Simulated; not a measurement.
Input file for the program: R-CCSD(T)/aug-cc-pVDZ on CH4 (SMILES C) with ghost functions, monomers drawn apart or pushed together.

Input:
```yaml
crystal:
  periodic: [false, false, false]
  atoms:
    - {symbol: C, position_ang: [0.10154463, -0.06870056, -0.20314418]}
    - {symbol: H, position_ang: [-0.57459387, -0.84581333, 0.15010535]}
    - {symbol: H, position_ang: [0.16497005, -0.10926554, -1.28954688]}
    - {symbol: H, position_ang: [-0.27483586, 0.90662026, 0.10205640]}
    - {symbol: H, position_ang: [1.09077818, -0.22655384, 0.22404995]}
basis:
  gaussian:
    orbitals: aug-cc-pVDZ
    ghost_atoms:
      - {symbol: Ge, position_ang: [-0.08122596, 0.05494754, 3.22166521]}
      - {symbol: H, position_ang: [0.53024349, 1.36481718, 2.70456664]}
      - {symbol: H, position_ang: [-0.17696156, 0.10597948, 4.75424441]}
      - {symbol: H, position_ang: [0.80727070, -1.12556428, 2.80474583]}
      - {symbol: H, position_ang: [-1.48574825, -0.12523432, 2.62849419]}
magnetization: {spin_polarized: false}
correlation: {method: ccsd_t, electrons: outside_noble_gas}
scf: {lower_state_search: off}
```

The head of its log:

```
WARN dft: RAYON_NUM_THREADS=1 ignored (pool sized by the plan → 1); use --threads N
Functional definition: HF
these checks for a lower state are left out or cut short: stability, starts, cluster_reference, orbital_swaps, neighbouring_geometries, increment
integrals: 0.25 GiB planned
1103 factors; integrals over basis functions are off by at most 1.0e-3 eV
mean field: 0.22 GiB planned
mean field evaluation 1: about -1092.4847 eV, gradient 2.4e1 eV
mean field evaluation 2: about -1092.4847 eV, gradient 2.4e1 eV
mean field evaluation 4: about -1093.8827 eV, gradient 1.5e0 eV
mean field evaluation 8: about -1093.8943 eV, gradient 1.9e-4 eV
mean field -1093.89426355 eV, -40.1998727173 hartree, gradient 8.7e-7 eV, S^2 0.000000; 0 other end points of the search recorded, 0 dependent functions left out
1 core orbitals not correlated
reference -1093.89426355 eV, -40.1998727173 hartree; 4, 4 occupied and 126, 126 virtual orbitals, 1103 factors
```

Predict the final total energy.

-40.3960 hartree (reference determinant -40.1999, T1 diagnostic 0.007).
